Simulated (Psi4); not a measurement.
# CH3NO (formamide): wB97X-D/def2-SVP (sweep point 7)

What is the vertical ionisation energy of CH3NO (formamide) at wB97X-D/def2-SVP (sweep point 7)? 

The results are computed with Psi4 1.11.

4 further runs of the same task are left out: 4 set aside as unsound or not needed.

## Step 1: Starting point

The species is CH3NO (6 atoms), meant as a singlet with charge 0. SMILES: `NC=O`. The coordinates come from a PBE0-D4/def2-TZVP relaxation. This is one conformer, not always the lowest.

Bond lengths: N1–C2 1.351 Å, C2–O3 1.206 Å, N1–H4 1.006 Å, N1–H5 1.003 Å, C2–H6 1.107 Å. Angles: N1–C2–O3 125.0°, N1–C2–H6 112.3°, O3–C2–H6 122.7°, C2–N1–H4 119.3°, C2–N1–H5 121.3°, H4–N1–H5 119.4°.

## Step 2: The energy at wB97X-D/def2-SVP (sweep point 7)

ch3no.in reads:

```
memory 1600 mb

molecule {
  0 1
  N      0.25647363    -1.11690373    -0.62929770
  C     -0.25369573     1.06132688     0.60036599
  O     -2.32037581     1.70579908     1.31249038
  H     -1.16070758    -2.32774574    -1.00442723
  H      2.01966369    -1.54874394    -1.17633562
  H      1.45866070     2.22626745     0.89722307
  units bohr
  symmetry c1
}

set puream true
set scf_type pk
set dft_radial_points 99
set dft_spherical_points 590
set d_convergence 1e-10
set e_convergence 1e-10

E, wfn = energy("wb97x-d/def2-SVP", return_wfn=True)
```

The run is started by

```
$ psi4 -i ch3no.in -o ch3no.out -n 1
```

ch3no.out (excerpt; [...] marks lines left out):

```text
[...]
  Running in c1 symmetry.
[...]
  Nuclear repulsion =   71.534479097499286
[...]
  Multiplicity = 1
[...]
  Nalpha       = 12
  Nbeta        = 12
[...]
    Number of basis functions: 57
[...]
   @RKS iter   1:  -169.55215517139544   -3.56484e-01   1.08721e-02 ADIIS/DIIS
[...]
   @RKS iter  14:  -169.71311819916235    2.84217e-14   5.99229e-11 DIIS
[...]
    Orbital Energies [Eh]
    ---------------------
    Doubly Occupied:
       1A    -19.220914     2A    -14.473443     3A    -10.398471
       4A     -1.127435     5A     -1.002091     6A     -0.715921
       7A     -0.649661     8A     -0.568355     9A     -0.498239
      10A     -0.497958    11A     -0.358920    12A     -0.340363
[...]
  @RKS Final Energy:  -169.71311819916235
   => Energetics <=
    Nuclear Repulsion Energy =             71.5344790974992861
    One-Electron Energy =                -372.4086137955824256
    Two-Electron Energy =                 146.4416472425759252
    DFT Exchange-Correlation Energy =     -15.2798436045973354
    Empirical Dispersion Energy =          -0.0007871390577887
    VV10 Nonlocal Energy =                  0.0000000000000000
    Total Energy =                       -169.7131181991623521
[...]
 Multipole Moments:
 ------------------------------------------------------------------------------------
     Multipole            Electronic (a.u.)      Nuclear  (a.u.)        Total (a.u.)
 ------------------------------------------------------------------------------------
 L = 1.  Multiply by 2.5417464519 to convert [e a0] to [Debye]
 Dipole X            :         -1.1592222            2.2757890            1.1165668
 Dipole Y            :          0.7124272           -1.5640516           -0.8516244
 Dipole Z            :          0.5827787           -1.2309060           -0.6481273
 Magnitude           :                                                    1.5466269
[...]
```

It took 14 s on 1 thread of Intel Xeon at 2.70GHz, shared host; peak memory 0.76 GiB.

## Step 3: The doublet cation

ch3no.in reads:

```
memory 1.6 GB

molecule {
  1 2
  N      0.25647363    -1.11690373    -0.62929770
  C     -0.25369573     1.06132688     0.60036599
  O     -2.32037581     1.70579908     1.31249038
  H     -1.16070758    -2.32774574    -1.00442723
  H      2.01966369    -1.54874394    -1.17633562
  H      1.45866070     2.22626745     0.89722307
  units au
  symmetry c1
}

set globals {
  basis                def2-SVP
  reference            uks
  puream               true
  scf_type             pk
  dft_radial_points    99
  dft_spherical_points 590
  d_convergence        1e-10
  e_convergence        1e-10
  maxiter              100
}

e, wfn = energy("wb97x-d", return_wfn=True)
```

The run is started by

```
$ psi4 ch3no.in ch3no.out -n 1
```

ch3no.out (excerpt; [...] marks lines left out):

```text
[...]
  Running in c1 symmetry.
[...]
  Nuclear repulsion =   71.534479097499286
[...]
  Multiplicity = 2
[...]
  Nalpha       = 12
  Nbeta        = 11
[...]
    Number of basis functions: 57
[...]
   @UKS iter   1:  -169.25852255675946   -6.28514e-02   6.99765e-03 DIIS/ADIIS
[...]
   @UKS iter  23:  -169.33940689933664    5.68434e-14   6.15466e-11 DIIS
[...]
   @S^2 Observed:                7.555031070E-01
[...]
    Orbital Energies [Eh]
    ---------------------
    Alpha Occupied:
       1A    -19.665348     2A    -14.771778     3A    -10.722897
       4A     -1.537424     5A     -1.303212     6A     -1.020357
       7A     -0.959776     8A     -0.910272     9A     -0.851729
      10A     -0.848118    11A     -0.759997    12A     -0.675249
    Alpha Virtual:
      13A     -0.210733    14A     -0.077684    15A     -0.058587
      16A     -0.002399    17A      0.042128    18A      0.127862
      19A      0.229835    20A      0.297683    21A      0.317168
      22A      0.374894    23A      0.412267    24A      0.444257
      25A      0.568569    26A      0.583569    27A      0.649665
[...]
  @UKS Final Energy:  -169.33940689933664
   => Energetics <=
    Nuclear Repulsion Energy =             71.5344790974992861
    One-Electron Energy =                -364.4132620409015431
    Two-Electron Energy =                 138.5998647161023598
    DFT Exchange-Correlation Energy =     -15.0597015329789627
    Empirical Dispersion Energy =          -0.0007871390577887
    VV10 Nonlocal Energy =                  0.0000000000000000
    Total Energy =                       -169.3394068993366375
[...]
 Multipole Moments:
 ------------------------------------------------------------------------------------
     Multipole            Electronic (a.u.)      Nuclear  (a.u.)        Total (a.u.)
 ------------------------------------------------------------------------------------
 L = 1.  Multiply by 2.5417464519 to convert [e a0] to [Debye]
 Dipole X            :         -1.2100422            2.2757890            1.0657468
 Dipole Y            :          1.1105361           -1.5640516           -0.4535155
 Dipole Z            :          0.7998188           -1.2309060           -0.4310872
 Magnitude           :                                                    1.2358514
[...]
```

It took 27 s on 1 thread of Intel Xeon at 2.70GHz, shared host; peak memory 0.76 GiB.

## Step 4: What came out

Level: wB97X-D/def2-SVP (sweep point 7).

```
                                          quantity          value
                       singlet CH3NO: total energy  -169.71312 Eh
                      singlet CH3NO: dipole moment         3.93 D
                        singlet CH3NO: HOMO energy       -9.26 eV
                        singlet CH3NO: LUMO energy        2.94 eV
                      singlet CH3NO: HOMO–LUMO gap       12.20 eV
                  singlet CH3NO: dispersion energy   -2.07 kJ/mol
                      doublet cation: total energy  -169.33941 Eh
doublet cation: HOMO energy (highest over α and β)      -18.11 eV
 doublet cation: LUMO energy (lowest over α and β)      -10.99 eV
                 doublet cation: dispersion energy   -2.07 kJ/mol
                              doublet cation: ⟨S²⟩          0.756
vertical ionisation energy (to the doublet cation)      10.169 eV
```

**Reading.** The vertical ionisation energy comes to 10.17 eV (235 kcal/mol). The negative HOMO energy of the first species, 9.26 eV, lies 0.91 eV below that difference.
